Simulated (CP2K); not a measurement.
# CH4N (methyl amino radical): UMP2/def2-TZVP

What is the vertical doublet–quartet gap of CH4N (methyl amino radical) at UMP2/def2-TZVP? 

The results are computed with CP2K 2026.2.

### 1 The structure to begin with

The species is CH4N (6 atoms), meant as a doublet with charge 0. As SMILES, `C[NH]`. The shape is that of a PBE0-D4/def2-TZVP optimisation.

Bond lengths: C1–N2 1.430 Å, C1–H3 1.101 Å, C1–H4 1.091 Å, C1–H5 1.101 Å, N2–H6 1.025 Å. Angles: C1–N2–H6 106.9°, N2–C1–H3 111.4°, N2–C1–H4 110.8°, N2–C1–H5 111.7°, H3–C1–H4 108.5°, H3–C1–H5 105.6°, H4–C1–H5 108.6°.

### 2 A single-point energy at UMP2/def2-TZVP

Input file gas.inp:

```
&GLOBAL
   PROJECT gas
   RUN_TYPE ENERGY
   PRINT_LEVEL MEDIUM
&END GLOBAL

&FORCE_EVAL
   METHOD QUICKSTEP
   &DFT
      BASIS_SET_FILE_NAME ./def2_tzvp.basis
      POTENTIAL_FILE_NAME POTENTIAL
      CHARGE 0
      MULTIPLICITY 2
      UNRESTRICTED_KOHN_SHAM T
      &QS
         METHOD GAPW
         EPS_DEFAULT 1.0E-10
      &END QS
      &MGRID
         CUTOFF 280
         REL_CUTOFF 50
         NGRIDS 4
      &END MGRID
      &POISSON
         PERIODIC NONE
         POISSON_SOLVER MULTIPOLE
      &END POISSON
      &SCF
         SCF_GUESS ATOMIC
         EPS_SCF 1.0E-06
         MAX_SCF 30
         &OT ON
            MINIMIZER CG
            PRECONDITIONER FULL_SINGLE_INVERSE
         &END OT
         &OUTER_SCF
            EPS_SCF 1.0E-06
            MAX_SCF 5
         &END OUTER_SCF
      &END SCF
      &XC
         &XC_FUNCTIONAL NONE
         &END XC_FUNCTIONAL
         &HF
            FRACTION 1
            &SCREENING
               EPS_SCHWARZ 1.0E-10
               SCREEN_ON_INITIAL_P F
            &END SCREENING
            &INTERACTION_POTENTIAL
               POTENTIAL_TYPE COULOMB
            &END INTERACTION_POTENTIAL
            &MEMORY
               MAX_MEMORY 1050
            &END MEMORY
         &END HF
         &WF_CORRELATION
            &MP2
               METHOD DIRECT_CANONICAL
            &END MP2
            MEMORY 900
         &END WF_CORRELATION
      &END XC
      &PRINT
         &MOMENTS
            PERIODIC F
            REFERENCE COM
            MAX_MOMENT 1
         &END MOMENTS
         &MO_CUBES
            NLUMO 5
            NHOMO -1
            WRITE_CUBE F
         &END MO_CUBES
         &LOWDIN ON
         &END LOWDIN
         &HIRSHFELD OFF
         &END HIRSHFELD
         &MO_MOLDEN ON
            NDIGITS 8
            NLUMO 5
         &END MO_MOLDEN
      &END PRINT
   &END DFT
   &SUBSYS
      &CELL
         ABC [angstrom] 8.7 9.4 9.1
         PERIODIC NONE
      &END CELL
      &COORD
         C     -0.068100    -0.273300    -0.237300
         N     -0.284200     0.423100     0.992400
         H     -0.267300     0.373500    -1.106000
         H     -0.712900    -1.151300    -0.303700
         H      0.978900    -0.597100    -0.342200
         H      0.353600     1.225100     0.996700
      &END COORD
      &TOPOLOGY
         &CENTER_COORDINATES
         &END CENTER_COORDINATES
      &END TOPOLOGY
      &KIND C
         BASIS_SET def2-TZVP
         POTENTIAL ALL
         LEBEDEV_GRID 194
         RADIAL_GRID 100
      &END KIND
      &KIND N
         BASIS_SET def2-TZVP
         POTENTIAL ALL
         LEBEDEV_GRID 194
         RADIAL_GRID 100
      &END KIND
      &KIND H
         BASIS_SET def2-TZVP
         POTENTIAL ALL
         LEBEDEV_GRID 194
         RADIAL_GRID 100
      &END KIND
   &END SUBSYS
&END FORCE_EVAL
```

Command:

```console
$ OMP_NUM_THREADS=1 cp2k.psmp -i gas.inp > gas.out 2>&1
```

Standard output:

```text
CP2K| version string:                                       CP2K version 2026.2
[...]
 GLOBAL| Method name                                                        CP2K
[...]
 GLOBAL| Run type                                                         ENERGY
[...]
 DFT| Spin unrestricted (spin-polarized) Kohn-Sham calculation               UKS
 DFT| Multiplicity                                                             2
[...]
 DFT| Charge                                                                   0
[...]
 QS| Method:                                                                GAPW
[...]
 QS| Density cutoff [a.u.]:                                                140.0
[...]
 QS| Relative density cutoff [a.u.]:                                        25.0
[...]
                             - Atoms:                                          6
[...]
                             - Spherical basis functions:                     86
[...]
 Number of electrons:                                                          9
[...]
     1 OT CG       0.80E-01    3.4     0.33028717       -83.3777707367 -8.34E+01
[...]
    29 OT CG       0.96E-01    0.6     0.00000083       -94.6324902444 -7.18E-11
  *** SCF run converged in    29 steps ***
[...]
  Overlap energy of the core charge distribution:               0.00000233433650
  Self energy of the core charge distribution:                -82.55421919771338
  Core Hamiltonian energy:                                    -12.78644851627703
  Hartree energy:                                              30.62425707917715
  Exchange-correlation energy:                                  0.00000000000000
  Hartree-Fock Exchange energy:                               -13.21638399128643
[...]
                     Mulliken Population Analysis
 #  Atom  Element  Kind  Atomic population (alpha,beta) Net charge  Spin moment
       1     C        1         3.024148     3.167725    -0.191872    -0.143577
       2     N        2         4.214428     3.130135    -0.344563     1.084292
       3     H        3         0.475114     0.414714     0.110172     0.060399
       4     H        3         0.445238     0.442522     0.112240     0.002715
       5     H        3         0.474883     0.416231     0.108886     0.058652
       6     H        3         0.366191     0.428672     0.205137    -0.062481
 # Total charge and spin        9.000000     8.000000    -0.000000     1.000000
[...]
  Dipole moment [Debye]
    X=  0.1243922E+01 Y=  0.3906613E+00 Z= -0.1485758E+01  Total=      1.9767234
[...]
 HOMO - LUMO gap [eV] :   14.801628
[...]
 ENERGY| Total FORCE_EVAL ( QS ) energy [hartree]            -95.011285558379029
[...]
```

Run time: 99 s. Hardware: 1 thread of Arm Neoverse V2, shared host; peak memory 0.49 GiB.

### 3 The quartet at the same level

Input file gas.inp:

```
&GLOBAL
 PROJECT_NAME gas
 RUN_TYPE ENERGY
 PRINT_LEVEL MEDIUM
&END GLOBAL

&FORCE_EVAL
 METHOD Quickstep
 &DFT
  BASIS_SET_FILE_NAME ./def2_tzvp.basis
  POTENTIAL_FILE_NAME POTENTIAL
  MULTIPLICITY 4
  UNRESTRICTED_KOHN_SHAM T
  # Quickstep
  &QS
   METHOD GAPW
   EPS_DEFAULT 1.0E-10
  &END QS
  &MGRID
   CUTOFF 280
   REL_CUTOFF 50
   NGRIDS 4
  &END MGRID
  &POISSON
   PERIODIC NONE
   POISSON_SOLVER MULTIPOLE
  &END POISSON
  # self-consistent field
  &SCF
   SCF_GUESS ATOMIC
   EPS_SCF 1.0E-06
   MAX_SCF 40
   &OT
    MINIMIZER DIIS
    PRECONDITIONER FULL_SINGLE_INVERSE
   &END OT
   &OUTER_SCF
    EPS_SCF 1.0E-06
    MAX_SCF 8
   &END OUTER_SCF
  &END SCF
  &XC
   &XC_FUNCTIONAL NONE
   &END XC_FUNCTIONAL
   # exact exchange
   &HF
    FRACTION 1
    &SCREENING
     EPS_SCHWARZ 1.0E-10
    &END SCREENING
    &MEMORY
     MAX_MEMORY 1050
    &END MEMORY
   &END HF
   # correlation from orbitals
   &WF_CORRELATION
    &MP2
     METHOD DIRECT_CANONICAL
    &END MP2
    MEMORY 900
   &END WF_CORRELATION
  &END XC
  &PRINT
   &MOMENTS
    PERIODIC F
    REFERENCE COM
    MAX_MOMENT 1
   &END MOMENTS
   &MO_CUBES
    NLUMO 3
    NHOMO -1
    WRITE_CUBE F
   &END MO_CUBES
   &LOWDIN ON
   &END LOWDIN
   &HIRSHFELD OFF
   &END HIRSHFELD
   &MO_MOLDEN ON
    NDIGITS 8
    NLUMO 3
   &END MO_MOLDEN
  &END PRINT
 &END DFT
 # structure
 &SUBSYS
  &CELL
   ABC 8.7 9.4 9.1
   PERIODIC NONE
  &END CELL
  &COORD
   C     -0.068100    -0.273300    -0.237300
   N     -0.284200     0.423100     0.992400
   H     -0.267300     0.373500    -1.106000
   H     -0.712900    -1.151300    -0.303700
   H      0.978900    -0.597100    -0.342200
   H      0.353600     1.225100     0.996700
  &END COORD
  &TOPOLOGY
   &CENTER_COORDINATES
   &END CENTER_COORDINATES
  &END TOPOLOGY
  &KIND C
   BASIS_SET def2-TZVP
   POTENTIAL ALL
   LEBEDEV_GRID 194
   RADIAL_GRID 100
  &END KIND
  &KIND N
   BASIS_SET def2-TZVP
   POTENTIAL ALL
   LEBEDEV_GRID 194
   RADIAL_GRID 100
  &END KIND
  &KIND H
   BASIS_SET def2-TZVP
   POTENTIAL ALL
   LEBEDEV_GRID 194
   RADIAL_GRID 100
  &END KIND
 &END SUBSYS
&END FORCE_EVAL
```

Command:

```console
$ OMP_NUM_THREADS=1 cp2k.psmp gas.inp > gas.out
```

Standard output:

```text
CP2K| version string:                                       CP2K version 2026.2
[...]
 GLOBAL| Method name                                                        CP2K
[...]
 GLOBAL| Run type                                                         ENERGY
[...]
 DFT| Spin unrestricted (spin-polarized) Kohn-Sham calculation               UKS
 DFT| Multiplicity                                                             4
[...]
 DFT| Charge                                                                   0
[...]
 QS| Method:                                                                GAPW
[...]
 QS| Density cutoff [a.u.]:                                                140.0
[...]
 QS| Relative density cutoff [a.u.]:                                        25.0
[...]
                             - Atoms:                                          6
[...]
                             - Spherical basis functions:                     86
[...]
 Number of electrons:                                                         10
[...]
     1 OT DIIS     0.80E-01    3.4     0.31917237       -86.2314229543 -8.62E+01
[...]
     8 OT DIIS     0.80E-01    0.6     0.00000077       -94.3952019391 -8.97E-11
  *** SCF run converged in     8 steps ***
[...]
  Overlap energy of the core charge distribution:               0.00000233433650
  Self energy of the core charge distribution:                -82.55421919771338
  Core Hamiltonian energy:                                    -12.79063635550094
  Hartree energy:                                              30.78108123592529
  Exchange-correlation energy:                                  0.00000000000000
  Hartree-Fock Exchange energy:                               -13.15630499042474
[...]
                     Mulliken Population Analysis
 #  Atom  Element  Kind  Atomic population (alpha,beta) Net charge  Spin moment
       1     C        1         3.013198     3.169418    -0.182615    -0.156220
       2     N        2         3.907060     2.440229     0.652711     1.466831
       3     H        3         0.530500     0.364326     0.105174     0.166174
       4     H        3         0.463536     0.409462     0.127002     0.054074
       5     H        3         0.533852     0.364070     0.102079     0.169782
       6     H        3         1.551854     0.252496    -0.804350     1.299358
 # Total charge and spin       10.000000     7.000000    -0.000000     3.000000
[...]
  Dipole moment [Debye]
    X= -0.2466695E+01 Y= -0.4197930E+01 Z= -0.1428515E+01  Total=      5.0742344
[...]
 HOMO - LUMO gap [eV] :   15.818020
[...]
 ENERGY| Total FORCE_EVAL ( QS ) energy [hartree]            -94.738872105407324
[...]
```

Run time: 2.2 min. Hardware: 1 thread of Arm Neoverse V2, shared host; peak memory 0.49 GiB.

### 4 Summary of results

At UMP2/def2-TZVP:

| quantity | value |
| --- | --- |
| doublet: total energy | -95.01129 Eh |
| doublet: dipole moment (of the density that the program reports) | 1.98 D |
| doublet: HOMO energy (Hartree–Fock orbitals) (highest over α and β) | -11.40 eV |
| doublet: LUMO energy (Hartree–Fock orbitals) (lowest over α and β) | 3.41 eV |
| doublet: correlation energy | -378.8 mEh |
| doublet: ⟨S²⟩ of the reference determinant | 0.762 |
| quartet: total energy | -94.73887 Eh |
| quartet: dipole moment (of the density that the program reports) | 5.07 D |
| quartet: HOMO energy (Hartree–Fock orbitals) (highest over α and β) | -3.18 eV |
| quartet: LUMO energy (Hartree–Fock orbitals) (lowest over α and β) | -0.61 eV |
| quartet: correlation energy | -343.7 mEh |
| quartet: ⟨S²⟩ of the reference determinant | 3.768 |
| vertical energy of the quartet above the doublet | 7.413 eV |

At this shape the quartet lies 7.41 eV (715 kJ/mol) above the doublet. Mulliken charges (doublet) run from -0.34 on N2 to +0.21 on H6. Mulliken charges (quartet) run from -0.80 on H6 to +0.65 on N2.
